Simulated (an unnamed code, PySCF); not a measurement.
Molecule: C2HClF2, net charge 0, singlet state. 
Structure (B3LYP-D3(BJ)/def2-TZVP (unnamed code) minimum search):
SMILES: FC(F)=CCl
```xyz
6

C      0.4934    -0.5969     0.0116
C     -0.7993    -0.3316     0.0744
F     -1.7238    -1.2674     0.2000
F     -1.3440     0.8633     0.0232
Cl     1.6824     0.6366    -0.1521
H      0.8441    -1.6141     0.0623
```


Property: enthalpy of formation at 298 K (from the atomisation energy, B3LYP-D3(BJ)/def2-TZVP harmonic zero-point and thermal terms from PySCF, and the atoms' enthalpies of formation in the G2/97 table; no spin-orbit terms, and no core term in the frozen-core levels), in kcal/mol. Correlated levels leave the core frozen unless marked. Open shells are spin-unrestricted. Spin-orbit coupling is left out. Non-relativistic. The coupled-cluster limit lacks core correlation, which all-electron functionals hold. CBS(X,Y): correlation extrapolated as X^-3; Hartree-Fock from the larger set.

```tsv
level	program	enthalpy of formation at 298 K (kcal/mol)
HF/aug-cc-pV(D+d)Z	unnamed code	108.7
PBE-D4/def2-TZVPD	unnamed code + dftd4	-118.3
BLYP/def2-TZVPD	unnamed code	-84.8
r2SCAN-D4/def2-TZVPD	unnamed code + dftd4	-92.0
```

Problem. Predict the CCSD(T)/CBS(cc-pV(T+d)Z,cc-pV(Q+d)Z) result (unnamed code).

Solution. -84.0 kcal/mol
